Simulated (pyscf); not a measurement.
`[Cl][Ga]` [singlet] + `[OH2]` -> `[O]=[Ga][Cl]` + `[H][H]`, a concerted two-bond exchange (singlet surface; H–O, H–O broken, Ga–O, H–H formed). PySCF, gas phase, ωB97X-D3(BJ)/def2-SVP geometries. Energies in kJ/mol from the separated reactants.

Small-basis levels: PySCF, no dispersion term, spherical d functions. 

### Question
In single points MP2/6-31G*+LANL2DZ puts the saddle at 364.7 kJ/mol and the reaction energy at +108.7 kJ/mol. Should these be trusted to within a few kcal/mol? Compare with ωB97M-D3(BJ)/def2-TZVP.

### Answer
ωB97M-D3(BJ)/def2-TZVP gives ΔE‡ = 394.7 kJ/mol and ΔE = +210.3 kJ/mol. MP2/6-31G*+LANL2DZ lies 30.0 kJ/mol under it in the barrier and 101.6 kJ/mol under it in the reaction energy, so on this step it does not hold to within 12.6 kJ/mol. ωB97M-D3(BJ)/def2-TZVP has limits of its own. On the reactant side the descent ends in a bound adduct, 42.4 kJ/mol under the separated species and 437.4 kJ/mol under the saddle at ωB97X-D3(BJ)/def2-TZVP. The same reactants have a lower exit, to HO–GaH–Cl (barrier +192.8 kJ/mol at ωB97M-D3(BJ)/def2-TZVP, against +394.7 kJ/mol here). This is the saddle that the search found; another between the same sides may lie lower. One closed-shell reference is unstable to symmetry breaking; treat the single-reference values with care. In the def2 sets elements up to Kr have no core potential.
